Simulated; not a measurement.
Program: an electronic-structure code.

input.yaml

```yaml
crystal:
  periodic: [false, false, false]
  atoms:
    - { symbol: B, position_ang: [0.041631, -0.188941, 0.059827] }
    - { symbol: H, position_ang: [-0.164231, 0.171416, 1.197104] }
    - { symbol: O, position_ang: [1.323649, -0.247015, -0.36381] }
    - { symbol: H, position_ang: [1.382368, -0.544165, -1.279967] }
    - { symbol: O, position_ang: [-0.961044, -0.532551, -0.793745] }
    - { symbol: H, position_ang: [-1.832273, -0.457344, -0.395808] }
basis:
  gaussian: { orbitals: def2-SVP }
hamiltonian:
  xc: pbe0
  dispersion: d4
md:
  timestep: 0.25
  n_steps: 25
  ensemble: nvt_nose_hoover
  temperature: 100000.0
  initial_velocities: maxwell_boltzmann
  seed: 31892
```

Launched with:

```bash
$ dft run input.yaml --threads 1 --pin off --max-ram 2048MiB --backend cpu --events-out ev --progress --plain --runs-dir out
```

Task: What happens when this is run, and what is wrong with the input?

Result: The starting temperature is far beyond what bonds survive. The program accepted the input, but its numbers aren't properties of this system. All steps were run.

```
md step     0: t =     0.00 fs  T = 100000.0 K  F+E_penalty+E_count = -4812.99271909 eV  E_kin = 51.704000 eV  conserved = -4761.28871952 eV  (22 SCF iters)
[... lines left out ...]
Total energy: -4802.15540701 eV, -176.4759561897 hartree
Atom 0 at     0.043475     0.070789    -0.607860 Å, force    -8.845768    -1.880529    -1.372861 eV/Å
Atom 1 at     1.169033    -1.091302     0.283727 Å, force     0.295994     0.557354     1.424207 eV/Å
Atom 2 at     1.584198    -0.265549    -0.122663 Å, force    -1.205316    -3.514422    -0.513593 eV/Å
Atom 3 at     2.053829    -0.912353    -0.765764 Å, force    -0.070983     1.760870    -0.180091 eV/Å
Atom 4 at    -1.322806    -0.455371    -0.655605 Å, force     9.458036     2.692947     0.977978 eV/Å
Atom 5 at    -2.250317    -2.542655     1.143719 Å, force     0.368037     0.383780    -0.335641 eV/Å
Dipole moment:     1.622556    -0.035099    -0.138771 e Å
```

Time and hardware: the PBE0-D4/def2-SVP dynamics run behind this (6 atoms in its input) took 36 s of wall time on one thread of Arm Neoverse V2, with a peak memory of 0.099 GiB. The host was shared, and the program was a development build.
